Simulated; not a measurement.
PbS (rock salt, Fm-3m), plane-wave PAW PBE+D3(BJ), all energies at zero smearing, with the estimated change up to a 700 eV cutoff added, with one set of potentials and settings (totals compare only within such a set). Cell of 2 atoms (1 Pb, 1 S): -12810.253 eV.

| element | reference phase | E (eV/atom) |
|---|---|---|
| Pb | Fm-3m, 1 atoms in the cell | -11906.8168 |
| S | Fddd, 32 atoms in the cell | -902.2562 |

Formation energy per atom, worked out: (-12810.253 − 1×(-11906.8168) − 1×(-902.2562))/2 = -0.590 eV/atom (-57 kJ per mol of atoms), at 0 K, without zero-point energy or fitted corrections.

Measured, for comparison: ΔH_f (eV/atom) -0.51 [room temperature; 298 K; as given in McBride, Gordon, Reno, NASA TM-4513 (1993)] against -0.59. The calculation is for a static lattice.

The cell was relaxed with PBE+D3(BJ) under the symmetry of its start. The references are the lowest solids computed at this level, not always the standard phases. Spin–orbit coupling is left out wherever it is not named.

Potentials: the later of the program's two PAW sets.
